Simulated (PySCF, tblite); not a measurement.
A complex of bromide and 2 × water

A gas-phase complex of bromide and 2 × water; charge -1, singlet. The structure comes from a short search (6 tight-binding starts) and was relaxed by PBE0-D3(BJ)/def2-SVPD; another way of binding may lie lower. Frequencies by PBE0-D3(BJ)/def2-SVPD show no clear imaginary mode.

```json
{"part": "1", "name": "bromide", "SMILES": "[Br-]", "atoms": "1", "charge": "-1", "multiplicity": "1"}
{"part": "2", "name": "water", "SMILES": "O", "atoms": "2–4", "charge": "0", "multiplicity": "1"}
{"part": "3", "name": "water", "SMILES": "O", "atoms": "5–7", "charge": "0", "multiplicity": "1"}
```

| atom | part | x (Å) | y (Å) | z (Å) |
| --- | --- | --- | --- | --- |
| Br1 | 1 | 0.722 | 0.102 | -0.513 |
| O2 | 2 | -1.755 | 1.212 | -2.302 |
| H3 | 2 | -2.359 | 1.184 | -1.555 |
| H4 | 2 | -0.894 | 1.007 | -1.865 |
| O5 | 3 | -1.214 | -1.666 | -2.763 |
| H6 | 3 | -0.535 | -1.492 | -2.088 |
| H7 | 3 | -1.593 | -0.781 | -2.870 |

```json
{"contact": "H4···Br1", "kind (by geometry)": "hydrogen bond", "distance (Å)": "2.293", "angle (°)": "163"}
{"contact": "H7···O2", "kind (by geometry)": "hydrogen bond", "distance (Å)": "2.079", "angle (°)": "151"}
{"contact": "H6···Br1", "kind (by geometry)": "hydrogen bond", "distance (Å)": "2.570", "angle (°)": "151"}
```

Interaction energies are complex less parts, with the parts frozen as they stand in it; counterpoise-corrected, in kcal/mol (PySCF).

Give the interaction energy at each level run.


```json
{"level": "wB97M-D3(BJ)/def2-TZVPD", "interaction": "-27.04", "superposition error removed": "-0.24"}
{"level": "PBE0-D3(BJ)/def2-TZVPD", "interaction": "-28.50", "superposition error removed": "-0.26"}
{"level": "RI-MP2/aug-cc-pVTZ", "interaction": "-26.57", "superposition error removed": "-3.10"}
```

What holds them together? Decompose the wB97M-D3(BJ)/def2-TZVPD energy: frozen parts, their antisymmetrised product, then relaxation.

electrostatic -37.1, Pauli repulsion +25.1, orbital relaxation -13.1, dispersion correction -2.2 kcal/mol, which sum to the value before the counterpoise correction; the Pauli term holds the exchange-correlation of the frozen density too. Of the attraction, 71 % is electrostatic, 25 % is orbital relaxation, 4 % is dispersion correction.

Are the pair energies additive?

The pairs sum to -27.52 kcal/mol (1–2 -12.6, 1–3 -12.6, 2–3 -2.3); the rest of +0.48 is a many-body weakening.

The parts were also relaxed and run alone, at the levels used for the complex: vibrations by PBE0-D3(BJ)/def2-SVPD; shieldings by PBE0/aug-pcSseg-2; core levels by delta-SCF with SCAN, aug-pcX-2 on the ionised atom and aug-pcseg-1 elsewhere, spin-free X2C.

Values alone: O2–H4 bond (Å): 0.961; stretch carried by H4 (cm⁻¹, harmonic): 3880, 3991; its infrared intensity (km/mol): 8, 79; shielding of H4 (ppm): 30.84; shielding of Br1 (ppm): 3127.3; shielding of H7 (ppm): 30.84; shielding of O2 (ppm): 327.6; O2 1s core level (eV): 539.78; O5 1s core level (eV): 539.78.

How do these values change when the complex forms?


| property | alone | in the complex | change |
| --- | --- | --- | --- |
| O2–H4 bond (Å) | 0.961 | 0.987 | +0.026 |
| stretch carried by H4 (cm⁻¹, harmonic) | 3880, 3991 | 3425 | -511 from the mean |
| its infrared intensity (km/mol) | 8, 79 | 894 |  |
| shielding of H4 (ppm) | 30.84 | 25.19 | -5.65 |
| shielding of Br1 (ppm) | 3127.3 | 2996.9 | -130.4 |
| shielding of H7 (ppm) | 30.84 | 28.64 | -2.20 |
| shielding of O2 (ppm) | 327.6 | 279.0 | -48.5 |
| O2 1s core level (eV) | 539.78 | 534.64 | -5.14 |
| O5 1s core level (eV) | 539.78 | 533.99 | -5.79 |

What are the binding energy from relaxed parts (wB97M-D3(BJ)/def2-TZVPD), and ΔH and ΔG of association at 298.15 K and 1 atm?

-26.19 kcal/mol, -22.68 with zero-point energy; ΔH -24.2 and ΔG -9.8 kcal/mol, from harmonic vibrations by PBE0-D3(BJ)/def2-SVPD with low modes damped.

Shieldings and excitations lack spin-orbit coupling, which matters at and next to atoms heavier than Zn.

The 6 runs behind this took 5.7 min in all, one thread each of Arm Neoverse V1 on a shared host, launched as `OMP_NUM_THREADS=1 python cluster_run.py task.json out`.
